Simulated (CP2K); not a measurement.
# NSF3 (thiazyl trifluoride) at PBE0/TZV2P-MOLOPT-PBE0-GTH (core potential)

Aim: the energy change on altering one bond length of NSF3 (thiazyl trifluoride) at PBE0/TZV2P-MOLOPT-PBE0-GTH (core potential), from 2 runs. 

The results are computed with CP2K 2026.2.

1 further run of the same task is left out (it didn't finish).

### 1 Starting point

NSF3: 5 atoms, total charge 0, spin state singlet. As SMILES, `N#S(F)(F)F`. Geometry: relaxed at PBE0-D4/def2-TZVP.

Bond lengths: N1–S2 1.409 Å, S2–F3 1.555 Å, S2–F4 1.555 Å, S2–F5 1.555 Å. Angles: N1–S2–F3 122.6°, N1–S2–F4 122.6°, N1–S2–F5 122.6°, F3–S2–F4 93.7°, F3–S2–F5 93.7°, F4–S2–F5 93.7°.

### 2 The energy at PBE0/TZV2P-MOLOPT-PBE0-GTH (core potential)

The input, gas.inp:

```
&GLOBAL
    PROJECT gas
    RUN_TYPE ENERGY
    PRINT_LEVEL MEDIUM
&END

&FORCE_EVAL
    METHOD Quickstep
    &DFT
        BASIS_SET_FILE_NAME BASIS_MOLOPT_UZH
        BASIS_SET_FILE_NAME BASIS_ADMM_UZH
        POTENTIAL_FILE_NAME POTENTIAL_UZH
        &QS
            METHOD GPW
            EPS_DEFAULT 1.0E-10
        &END
        &MGRID
            CUTOFF 400
            REL_CUTOFF 50
            NGRIDS 4
        &END
        &POISSON
            PERIODIC NONE
            POISSON_SOLVER MULTIPOLE
        &END
        &SCF
            SCF_GUESS ATOMIC
            EPS_SCF 1.0E-06
            MAX_SCF 50
            &OT
                MINIMIZER CG
                PRECONDITIONER FULL_SINGLE_INVERSE
            &END
            &OUTER_SCF
                EPS_SCF 1.0E-06
                MAX_SCF 10
            &END
        &END
        &XC
            &XC_FUNCTIONAL
                &PBE
                    SCALE_X 0.75
                    SCALE_C 1.0
                &END
            &END
            &HF
                FRACTION 0.25
                &SCREENING
                    EPS_SCHWARZ 1.0E-09
                &END
                &MEMORY
                    MAX_MEMORY 1050
                &END
            &END
        &END
        &AUXILIARY_DENSITY_MATRIX_METHOD
            ADMM_TYPE ADMMS
            EXCH_CORRECTION_FUNC PBEX
        &END
        &PRINT
            &MOMENTS
                PERIODIC F
                REFERENCE COM
                MAX_MOMENT 1
            &END
            &MO_CUBES
                NLUMO 5
                NHOMO -1
                WRITE_CUBE F
            &END
            &HIRSHFELD OFF
            &END
        &END
    &END
    &SUBSYS
        &CELL
            ABC 9.1 9.2 9.5
            PERIODIC NONE
        &END
        &COORD
            UNIT bohr
            N     -0.6607049    -0.0078424     3.0072724
            S     -0.0894596    -0.0010582     0.4072171
            F      1.9338890    -1.7750197    -0.7728602
            F     -2.0949882    -0.6001959    -1.6549088
            F      0.9112448     2.3840974    -0.9867205
        &END
        &TOPOLOGY
            &CENTER_COORDINATES
            &END
        &END
        &KIND N
            BASIS_SET ORB TZV2P-MOLOPT-PBE0-GTH-q5
            BASIS_SET AUX_FIT admm-tzp-q5
            POTENTIAL GTH-PBE0-q5
        &END
        &KIND S
            BASIS_SET ORB TZV2P-MOLOPT-PBE0-GTH-q6
            BASIS_SET AUX_FIT admm-tzp-q6
            POTENTIAL GTH-PBE0-q6
        &END
        &KIND F
            BASIS_SET ORB TZV2P-MOLOPT-PBE0-GTH-q7
            BASIS_SET AUX_FIT admm-tzp-q7
            POTENTIAL GTH-PBE0-q7
        &END
    &END
&END
```

Launch:

```sh
$ OMP_NUM_THREADS=1 cp2k.psmp gas.inp > gas.out
```

Standard output:

```text
CP2K| version string:                                       CP2K version 2026.2
[...]
 GLOBAL| Method name                                                        CP2K
[...]
 GLOBAL| Run type                                                         ENERGY
[...]
 DFT| Spin restricted Kohn-Sham (RKS) calculation                            RKS
 DFT| Multiplicity                                                             1
[...]
 DFT| Charge                                                                   0
[...]
 FUNCTIONAL| PBE:
 QS| Method:                                                                 GPW
[...]
 QS| Density cutoff [a.u.]:                                                200.0
[...]
 QS| Relative density cutoff [a.u.]:                                        25.0
[...]
                             - Atoms:                                          5
[...]
                             - Spherical basis functions:                    145
[...]
 Number of electrons:                                                         32
[...]
     1 OT CG       0.80E-01    2.7     0.11986487       -89.2114483681 -8.92E+01
[...]
    36 OT CG       0.15E+00    1.7     0.00000074       -92.6386682525 -2.25E-10
  *** SCF run converged in    36 steps ***
[...]
  Overlap energy of the core charge distribution:               0.00000210328611
  Self energy of the core charge distribution:               -245.55127718020384
  Core Hamiltonian energy:                                     67.25128871779891
  Hartree energy:                                             104.38584738708170
  Exchange-correlation energy:                                -14.38817799767076
  Hartree-Fock Exchange energy:                                -4.33635128279049
  Total energy:                                               -92.63866825249836
[...]
                     Mulliken Population Analysis
 #  Atom  Element  Kind  Atomic population                           Net charge
       1     N        1          5.007771                             -0.007771
       2     S        2          5.512637                              0.487363
       3     F        3          7.160008                             -0.160008
       4     F        3          7.159777                             -0.159777
       5     F        3          7.159806                             -0.159806
 # Total charge                             32.000000                 -0.000000
[...]
  Dipole moment [Debye]
    X=  0.4465598E+00 Y=  0.5814133E-02 Z= -0.2016555E+01  Total=      2.0654160
[...]
 HOMO - LUMO gap [eV] :    8.313522
 ENERGY| Total FORCE_EVAL ( QS ) energy [hartree]            -92.638668252498363
[...]
```

Run time: 1.7 min. Hardware: 1 thread of Arm Neoverse V2, shared host; peak memory 0.86 GiB.

### 3 The distorted shape, same level

The input, gas.inp:

```
&force_eval
   method Quickstep
   &dft
      basis_set_file_name BASIS_MOLOPT_UZH
      basis_set_file_name BASIS_ADMM_UZH
      potential_file_name POTENTIAL_UZH
      &qs
         method GPW
         eps_default 1.0E-10
      &end
      &mgrid
         cutoff 400
         rel_cutoff 50
         ngrids 4
      &end
      # cluster boundary conditions
      &poisson
         periodic NONE
         poisson_solver MULTIPOLE
      &end
      &scf
         scf_guess ATOMIC
         eps_scf 1.0E-06
         max_scf 40
         &ot
            minimizer CG
            preconditioner FULL_SINGLE_INVERSE
         &end
         &outer_scf
            eps_scf 1.0E-06
            max_scf 10
         &end
      &end
      &xc
         &xc_functional
            &pbe
               scale_x 0.75
               scale_c 1.0
            &end
         &end
         # exact exchange
         &hf
            fraction 0.25
            &screening
               eps_schwarz 1.0E-09
            &end
            &memory
               max_memory 1050
            &end
         &end
      &end
      &auxiliary_density_matrix_method
         admm_type ADMMS
         exch_correction_func PBEX
      &end
      # extra output
      &print
         &moments
            periodic F
            reference COM
            max_moment 1
         &end
         &mo_cubes
            nlumo 3
            nhomo -1
            write_cube F
         &end
         &hirshfeld OFF
         &end
      &end
   &end
   &subsys
      # vacuum box
      &cell
         abc 9.2 10.7 10
         periodic NONE
      &end
      &coord
         N     -0.985088    -1.518749     2.476545
         S     -0.682798    -1.515159     1.100655
         F      0.387912    -2.453899     0.476185
         F     -1.744078    -1.832209     0.009425
         F      0.482210     1.261610    -0.522150
      &end
      &topology
         &center_coordinates
         &end
      &end
      &kind N
         basis_set ORB TZV2P-MOLOPT-PBE0-GTH-q5
         basis_set AUX_FIT admm-tzp-q5
         potential GTH-PBE0-q5
      &end
      &kind S
         basis_set ORB TZV2P-MOLOPT-PBE0-GTH-q6
         basis_set AUX_FIT admm-tzp-q6
         potential GTH-PBE0-q6
      &end
      &kind F
         basis_set ORB TZV2P-MOLOPT-PBE0-GTH-q7
         basis_set AUX_FIT admm-tzp-q7
         potential GTH-PBE0-q7
      &end
   &end
&end

&global
   project gas
   run_type ENERGY
   print_level MEDIUM
&end
```

Launch:

```sh
$ OMP_NUM_THREADS=1 cp2k.psmp gas.inp > gas.out
```

Standard output:

```text
CP2K| version string:                                       CP2K version 2026.2
[...]
 GLOBAL| Method name                                                        CP2K
[...]
 GLOBAL| Run type                                                         ENERGY
[...]
 DFT| Spin restricted Kohn-Sham (RKS) calculation                            RKS
 DFT| Multiplicity                                                             1
[...]
 DFT| Charge                                                                   0
[...]
 FUNCTIONAL| PBE:
 QS| Method:                                                                 GPW
[...]
 QS| Density cutoff [a.u.]:                                                200.0
[...]
 QS| Relative density cutoff [a.u.]:                                        25.0
[...]
                             - Atoms:                                          5
[...]
                             - Spherical basis functions:                    145
[...]
 Number of electrons:                                                         32
[...]
     1 OT CG       0.80E-01    2.9     0.11780797       -89.4646764501 -8.95E+01
[...]
    19 OT CG       0.87E-01    2.0     0.00000083       -92.4533384888 -1.08E-10
  *** SCF run converged in    19 steps ***
[...]
  Overlap energy of the core charge distribution:               0.00000209537492
  Self energy of the core charge distribution:               -245.55127718020384
  Core Hamiltonian energy:                                     66.78942491263328
  Hartree energy:                                             104.76987008986126
  Exchange-correlation energy:                                -14.21185705603030
  Hartree-Fock Exchange energy:                                -4.24950135039969
  Total energy:                                               -92.45333848876436
[...]
                     Mulliken Population Analysis
 #  Atom  Element  Kind  Atomic population                           Net charge
       1     N        1          4.890771                              0.109229
       2     S        2          5.558729                              0.441271
       3     F        3          7.081571                             -0.081571
       4     F        3          7.081479                             -0.081479
       5     F        3          7.387450                             -0.387450
 # Total charge                             32.000000                 -0.000000
[...]
  Dipole moment [Debye]
    X= -0.1811328E+01 Y= -0.5027793E+01 Z=  0.1552377E+01  Total=      5.5650234
[...]
 HOMO - LUMO gap [eV] :    1.574699
 ENERGY| Total FORCE_EVAL ( QS ) energy [hartree]            -92.453338488764359
[...]
```

It took 3.2 min on 1 thread of Arm Neoverse V2, shared host; peak memory 0.97 GiB.

### 4 Results

Level: PBE0/TZV2P-MOLOPT-PBE0-GTH (core potential).

| quantity | value |
| --- | --- |
| first shape: total energy | -92.63867 Eh |
| first shape: dipole moment | 2.07 D |
| first shape: HOMO energy | -9.68 eV |
| first shape: LUMO energy | -1.37 eV |
| first shape: HOMO–LUMO gap | 8.31 eV |
| distorted shape: total energy | -92.45334 Eh |
| distorted shape: dipole moment | 5.57 D |
| distorted shape: HOMO energy | -9.06 eV |
| distorted shape: LUMO energy | -7.48 eV |
| distorted shape: HOMO–LUMO gap | 1.57 eV |
| energy change with the S2–F5 bond stretched from 1.555 to 3.421 Å | 5.043 eV |

In words: One bond (distorted shape) is far stretched, which a spin-restricted single reference describes badly; a broken-symmetry solution may lie lower. With the S2–F5 bond stretched from 1.555 to 3.421 Å the energy rises by 5.04 eV (116 kcal/mol). A restricted reference can't describe the breaking bond well at this length.
